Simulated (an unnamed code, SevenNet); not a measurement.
For chalcopyrite AgInS₂, the machine-learned potential SevenNet-l3i5 (trained on PBE and PBE+U data) gives:

equilibrium lattice constant a: 5.933 Å
lattice parameter c: 11.497 Å
bulk modulus B0: 53.4 GPa

Question: What does r²SCAN (unnamed code, PAW) give for the same quantities?

Answer: 
- lattice constant a: 5.896 Å (decreases by 0.6 %)
- lattice parameter c: 11.338 Å (falls by 1.4 %)
- bulk modulus: 59.0 GPa (increases by 10 %)

Changes are worked out from the printed values.

Unless a cell is named, each level is at its own relaxed cell (SevenNet-l3i5 25.29, r²SCAN 24.64 Å³/atom).

Caveats: the bulk modulus is −V dP/dV from two relaxed cells at ±2 % in volume (r²SCAN); the relaxation could not lower the start's symmetry, so the cell can be a saddle point above a distorted one (SevenNet-l3i5, r²SCAN). The unnamed code's density-functional and Hartree–Fock values are scalar-relativistic unless marked +SOC, with PAW data made under PBE.
